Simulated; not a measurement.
**Rock-salt ZrC**

Level of theory: PBE (plane waves, PAW).

Settings: plane-wave cutoff 500 eV, 14×14×1 k mesh (along the axes of the cell as run), Fermi–Dirac smearing 0.05 eV, scalar-relativistic PAW data made under PBE.

Cell: relaxed at this level.

surface energy of the (100) face: 1.59 J/m²
work function of the (100) face: 4.06 eV

The slab of 12 atoms is relaxed and unreconstructed.

Computed values are for the static lattice.

The program is a quantum-chemistry and plane-wave code.
